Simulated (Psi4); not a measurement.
**[BCl2]+ (SMILES Cl[B+]Cl): HF/4ZaPa-NR (density fitting, sweep point 3)**

Aim: the vertical ionisation energy of [BCl2]+ at HF/4ZaPa-NR (density fitting, sweep point 3), from 2 runs. 

Program for the calculation: Psi4 1.11.

## 1. The structure to begin with

[BCl2]+ has 3 atoms, charge +1, and is taken as a singlet. SMILES: `Cl[B+]Cl`. The shape is that of a GFN2-xTB optimisation.

Bond lengths: Cl1–B2 1.572 Å, B2–Cl3 1.572 Å. Angles: Cl1–B2–Cl3 179.8°.

## 2. The energy at HF/4ZaPa-NR (density fitting, sweep point 3)

The input, bcl2.inp:

```
memory 1.6 GB

molecule m {
  1 1
  Cl    -2.34019904     1.44843728    -1.11739506
  B      0.00139840     0.00257003     0.00103935
  Cl     2.33880064    -1.45100731     1.11633681
  units bohr
  symmetry c1
}

set {
  basis 4ZaPa-NR
  puream true
  scf_type df
}

result = energy("hf")
```

Run with:

```
$ psi4 -n 1 bcl2.inp bcl2.out
```

bcl2.out:

```text
[...]
  Running in c1 symmetry.
[...]
  Nuclear repulsion =  105.883521864525648
[...]
  Multiplicity = 1
[...]
  Nalpha       = 19
  Nbeta        = 19
[...]
    Number of basis functions: 231
[...]
   @DF-RHF iter   1:  -943.46758642410339    2.79141e-01   1.07370e-03 DIIS/ADIIS
[...]
   @DF-RHF iter   7:  -943.49690969185247   -5.91094e-08   1.48965e-07 DIIS
[...]
    Orbital Energies [Eh]
    ---------------------
    Doubly Occupied:
       1A   -105.143426     2A   -105.143360     3A    -10.870476
       4A    -10.870395     5A     -8.337279     6A     -8.337199
       7A     -8.335495     8A     -8.335495     9A     -8.335417
      10A     -8.335417    11A     -8.024252    12A     -1.448524
      13A     -1.426965    14A     -0.948514    15A     -0.895425
      16A     -0.814688    17A     -0.814688    18A     -0.746258
      19A     -0.746258
[...]
  @DF-RHF Final Energy:  -943.49690969185247
   => Energetics <=
    Nuclear Repulsion Energy =            105.8835218645256475
    One-Electron Energy =               -1502.9418163909467694
    Two-Electron Energy =                 453.5613848345686847
    Total Energy =                       -943.4969096918524656
[...]
 Multipole Moments:
 ------------------------------------------------------------------------------------
     Multipole            Electronic (a.u.)      Nuclear  (a.u.)        Total (a.u.)
 ------------------------------------------------------------------------------------
 L = 1.  Multiply by 2.5417464519 to convert [e a0] to [Debye]
 Dipole X            :          0.0027211           -0.0007888            0.0019323
 Dipole Y            :          0.0025863           -0.0011783            0.0014080
 Dipole Z            :          0.0000000            0.0000000            0.0000000
 Magnitude           :                                                    0.0023909
[...]
```

It took 5.7 s on 1 thread of AMD EPYC 9R14 (Zen 4), shared host; peak memory 0.61 GiB.

## 3. Doublet [BCl2]2+ at the same level

The input, bcl2.dat:

```
memory 1600 mb

molecule mol {
  2 2
  Cl    -2.34019904     1.44843728    -1.11739506
  B      0.00139840     0.00257003     0.00103935
  Cl     2.33880064    -1.45100731     1.11633681
  units au
  symmetry c1
}

set globals {
  reference uhf
  puream true
  scf_type df
  maxiter 150
}

energy_value, wavefunction = energy("hf/4ZaPa-NR", return_wfn=True)
print_variables()
```

Run with:

```
$ psi4 -i bcl2.dat -o bcl2.out -n 1
```

bcl2.out:

```text
[...]
  Running in c1 symmetry.
[...]
  Nuclear repulsion =  105.883521864525648
[...]
  Multiplicity = 2
[...]
  Nalpha       = 19
  Nbeta        = 18
[...]
    Number of basis functions: 231
[...]
   @DF-UHF iter   1:  -942.70554864938663    1.04118e+00   1.38641e-03 ADIIS/DIIS
[...]
   @DF-UHF iter   9:  -942.79440495714402   -3.51188e-07   6.50392e-07 DIIS
[...]
   @S^2 Observed:                9.054528454E-01
[...]
    Orbital Energies [Eh]
    ---------------------
    Alpha Occupied:
       1A   -105.485615     2A   -105.484774     3A    -11.206424
       4A    -11.205611     5A     -8.686113     6A     -8.685223
       7A     -8.670018     8A     -8.669223     9A     -8.668228
      10A     -8.667435    11A     -8.278788    12A     -1.767505
      13A     -1.753327    14A     -1.234211    15A     -1.190061
      16A     -1.144526    17A     -1.102379    18A     -1.102378
      19A     -1.047648
    Alpha Virtual:
      20A     -0.406059    21A     -0.400752    22A     -0.320974
      23A     -0.245256    24A     -0.219479    25A     -0.217105
[...]
  @DF-UHF Final Energy:  -942.79440495714402
   => Energetics <=
    Nuclear Repulsion Energy =            105.8835218645256475
    One-Electron Energy =               -1490.8578577029802545
    Two-Electron Energy =                 442.1799308813105540
    Total Energy =                       -942.7944049571440246
  UHF NO Occupations:
  HONO-2 :   17  A 1.9975699
  HONO-1 :   18  A 1.9265899
[...]
 Multipole Moments:
 ------------------------------------------------------------------------------------
     Multipole            Electronic (a.u.)      Nuclear  (a.u.)        Total (a.u.)
 ------------------------------------------------------------------------------------
 L = 1.  Multiply by 2.5417464519 to convert [e a0] to [Debye]
 Dipole X            :         -0.0037978           -0.0007888           -0.0045866
 Dipole Y            :          0.0060922           -0.0011783            0.0049138
 Dipole Z            :          0.0000000            0.0000000            0.0000000
 Magnitude           :                                                    0.0067218
[...]
```

Run time: 7.8 s. Hardware: 1 thread of AMD EPYC 9R14 (Zen 4), shared host; peak memory 0.61 GiB.

## 4. Summary of results

Level: HF/4ZaPa-NR (density fitting, sweep point 3).

```
                                            quantity          value
                       singlet [BCl2]+: total energy  -943.49691 Eh
                        singlet [BCl2]+: HOMO energy      -20.31 eV
                        singlet [BCl2]+: LUMO energy       -4.20 eV
                      singlet [BCl2]+: HOMO–LUMO gap       16.11 eV
                      doublet [BCl2]2+: total energy  -942.79440 Eh
doublet [BCl2]2+: HOMO energy (highest over α and β)      -26.70 eV
 doublet [BCl2]2+: LUMO energy (lowest over α and β)      -17.87 eV
                              doublet [BCl2]2+: ⟨S²⟩          0.905
vertical ionisation energy (to the doublet dication)      19.116 eV
```

In words: The vertical ionisation energy comes to 19.12 eV (1844 kJ/mol). The negative HOMO energy of the first species, 20.31 eV, lies 1.19 eV above that difference. ⟨S²⟩ (doublet [BCl2]2+) is 0.91 where a pure doublet has 0.75: the reference is spin-contaminated.
